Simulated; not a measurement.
Li₂Ni: from a trial structure to a relaxed crystal

The calculation used DFT PBE, scalar-relativistic, plane waves, PAW. Cutoff 420 eV, Γ-centred k mesh, Gaussian smearing, no spin polarisation in the final step.

The start puts Li₂Ni on the CaCl2 structure type (Pnnm, No. 58), with Ni in place of Ca, Li in place of Cl, at a guessed volume.

```yaml
crystal:
  lattice:
    - [4.68965, 0.00000, 0.00000]
    - [0.00000, 4.83245, 0.00000]
    - [0.00000, 0.00000, 3.15650]
  atoms:
    - { symbol: Li, position: [0.22500, 0.82500, 0.50000] }
    - { symbol: Li, position: [0.72500, 0.67500, 0.00000] }
    - { symbol: Li, position: [0.77500, 0.17500, 0.50000] }
    - { symbol: Li, position: [0.27500, 0.32500, 0.00000] }
    - { symbol: Ni, position: [0.50000, 0.50000, 0.50000] }
    - { symbol: Ni, position: [0.00000, 0.00000, 0.00000] }
```

Steps on the 4×4×6 mesh (6 atoms). 12 of 32 steps are shown, and the free energy counts from the last. Trial steps that were taken back and renewals of the plane-wave basis can be among the rows.

| step | ΔF (meV/atom) | V (Å³/atom) | P (GPa) | largest force component (eV/Å) |
| --- | --- | --- | --- | --- |
| 1 | 784.6 | 11.92 | 21.52 | 0.654 |
| 4 | 401.1 | 15.16 | 1.84 | 0.284 |
| 7 | 249.0 | 14.16 | -1.53 | 0.048 |
| 9 | 240.6 | 13.62 | -0.06 | 0.022 |
| 12 | 204.0 | 13.62 | 3.98 | 0.017 |
| 15 | 168.7 | 15.42 | -0.15 | 0.007 |
| 18 | 162.3 | 14.89 | -0.23 | 0.123 |
| 21 | 113.6 | 13.66 | -1.00 | 0.214 |
| 24 | 39.9 | 12.25 | 0.36 | 0.156 |
| 26 | 33.2 | 12.14 | 0.12 | 0.016 |
| 29 | 2.7 | 12.51 | 0.57 | 0.007 |
| 32 | 0.0 | 12.64 | 0.05 | 0.002 |

A final relaxation ran on a 22×22×22 mesh. The relaxed crystal, Immm (No. 71):

```cif
data_structure
_symmetry_space_group_name_H-M 'Immm'
_symmetry_Int_Tables_number 71
_cell_length_a 2.4620
_cell_length_b 4.0025
_cell_length_c 7.7343
_cell_angle_alpha 90.000
_cell_angle_beta 90.000
_cell_angle_gamma 90.000
_cell_volume 76.22
loop_
_atom_site_label
_atom_site_type_symbol
_atom_site_symmetry_multiplicity
_atom_site_Wyckoff_symbol
_atom_site_fract_x
_atom_site_fract_y
_atom_site_fract_z
_atom_site_occupancy
Li1 Li 4 i 0.50000 0.50000 0.83880 1
Ni1 Ni 2 a 0.00000 0.00000 0.00000 1
```

```
Volume per atom          : 12.70 Å³
Density                  : 3.16 g/cm³
Energy over the elements : 0.03 eV/atom
Gap on the 22×22×22 mesh : 0 eV (a metal)
```

The zero of energy is the elements' standard structures at the same level; no fitted shifts are applied.

The final run used a 22×22×22 mesh on its 3-atom cell and 0.10 eV smearing. For metals, differences of a few meV/atom aren't resolved.

A structure relaxed within its symmetry needn't be a true minimum.

Cost: 3 runs of about 8.3 core-minutes in all, on Arm Neoverse V1 (shared hosts).